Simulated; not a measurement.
Job for the program: R-wB97X-V/def2-TZVPPD on C2H2 (SMILES C#C) with ghost functions, monomers drawn apart or pushed together. Files ending in .json are basis or fitting sets from the Basis Set Exchange.

Input:
```yaml
crystal:
  periodic: [false, false, false]
  atoms:
    - {symbol: C, position_ang: [0.34100147, 0.38003799, 0.13680047]}
    - {symbol: C, position_ang: [-0.40149892, -0.53759246, 0.33834590]}
    - {symbol: H, position_ang: [0.99740560, 1.19484969, -0.05179119]}
    - {symbol: H, position_ang: [-1.05679938, -1.35443895, 0.52284683]}
basis:
  gaussian:
    orbitals: def2-TZVPPD.json
    ghost_atoms:
      - {symbol: C, position_ang: [0.06429534, 0.27470179, 4.41004598]}
      - {symbol: O, position_ang: [0.82488662, -0.70939727, 3.72899387]}
      - {symbol: H, position_ang: [0.48980053, 1.27862346, 4.29705342]}
      - {symbol: H, position_ang: [0.07713725, 0.01502304, 5.46814509]}
      - {symbol: H, position_ang: [-0.97828962, 0.29921268, 4.07300749]}
      - {symbol: H, position_ang: [0.78855894, -0.51981918, 2.78363619]}
hamiltonian:
  xc: {name: wB97X-V}
scf: {lower_state_search: off}
```

The head of its log:

```
WARN dft: RAYON_NUM_THREADS=2 ignored (pool sized by the plan → 2); use --threads N
Functional definition: wB97X-V
these checks for a lower state are left out or cut short: stability, starts, cluster_reference, orbital_swaps, neighbouring_geometries, increment
integrals: 0.17 GiB planned
1012 factors; their error is unknown
integrals: 0.20 GiB planned
347 factors; integrals over basis functions are off by at most 3.3e-5 eV
mean field: 1.53 GiB planned
mean field evaluation 1: about -2102.2719 eV, gradient 3.0e1 eV
mean field evaluation 2: about -2103.6798 eV, gradient 1.7e1 eV
```

### Question
Predict the final total energy.

### Answer
-77.3327 hartree.
